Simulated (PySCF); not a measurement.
What binds to ammonia, and how strongly

Gas-phase complexes of ammonia, each in one structure from a short search with a few starts, optimised by PBE0-D3(BJ)/def2-SVPD or PBE0-D3(BJ)/def2-TZVPD; other ways of binding may lie lower. Energies in kcal/mol, wB97M-D3(BJ)/def2-TZVPD, counterpoise-corrected (PySCF): interaction is complex less parts frozen as they stand in it, binding adds what it costs to deform them. Contacts are written partner···ammonia; electrostatic, Pauli and orbital are terms of the uncorrected same energy, whose rest is dispersion or correlation.

2 other partners are left out, for which the search missed the form known or expected to bind best.

Frequency runs check only 4 of the 7 structures; an imaginary mode is left, so that the point isn't a minimum, in the complex with sulfur trioxide (94i cm⁻¹).

(1) Order these partners of ammonia by binding energy, strongest first: hydrogen bromide, acetylene, sulfur trioxide, methanethiol, acetonitrile, formic acid, nitrogen trifluoride.

## Answers

(1) sulfur trioxide (-22.6), formic acid (-11.3), hydrogen bromide (-6.7), acetonitrile (-4.4), acetylene (-3.6), methanethiol (-2.6), nitrogen trifluoride (-0.2).
| partner | contact | distance (Å) | binding | interaction | electrostatic | Pauli | orbital |
| --- | --- | --- | --- | --- | --- | --- | --- |
| sulfur trioxide | S···N | 2.04 | -22.6 | -30.4 | -87.7 | 132.9 | -73.2 |
| formic acid | H···N | 1.67 | -11.3 | -13.1 | -27.4 | 31.5 | -15.9 |
| hydrogen bromide | H···N | 1.45 | -6.7 | -12.9 | -37.8 | 67.4 | -41.6 |
| acetonitrile | H···N | 2.51 | -4.4 | -4.5 | -6.0 | 4.2 | -1.6 |
| acetylene | H···N | 2.22 | -3.6 | -3.7 | -6.6 | 5.7 | -2.4 |
| methanethiol | H···N | 2.13 | -2.6 | -2.8 | -7.3 | 9.2 | -3.9 |
| nitrogen trifluoride | F···N | 3.50 | -0.2 | -0.3 | -0.4 | 0.6 | -0.2 |

Run times: 11 timed runs behind this (inputs of 6 to 10 atoms) needed 16 s to 6.9 min of wall time each (median 54 s), on one thread of various Arm Neoverse and Intel Xeon processors. The hosts were shared with other jobs, which can slow a run.
